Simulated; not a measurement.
We consider MgSiP2 (I-42d, No. 122), described by PBEsol (plane waves, PAW).

Run with plane-wave cutoff 520 eV, 8×8×8 k mesh, Fermi–Dirac smearing 0.01 eV, scalar-relativistic PAW data made under PBE.

Computed at the level's own relaxed cell.

```
MgP2Si
1.0
   -2.86757     2.86757     5.03701
    2.86757    -2.86757     5.03701
    2.86757     2.86757    -5.03701
Mg Si P
2 2 4
Direct
  0.00000   0.00000   0.00000
  0.75000   0.25000   0.50000
  0.50000   0.50000   0.00000
  0.25000   0.75000   0.50000
  0.87500   0.83230   0.45730
  0.16770   0.62500   0.04270
  0.37500   0.41770   0.54270
  0.58230   0.12500   0.95730
```

Question: List the 22 lowest band energies at Γ above −25 eV (eV, relative to the valence band maximum), grouping those that round alike.

Answer: At Γ: -12.37, -9.49 (×2), -9.28, -8.28, -4.91, -4.21 (×2), -3.87, -3.22, -2.78, -1.78 (×2), -0.34 (×2), 0.00, 1.15, 2.24, 2.85, 3.80 (×2), 3.86.

Note: the relaxation could not lower the start's symmetry, so the cell can be a saddle point above a distorted one.
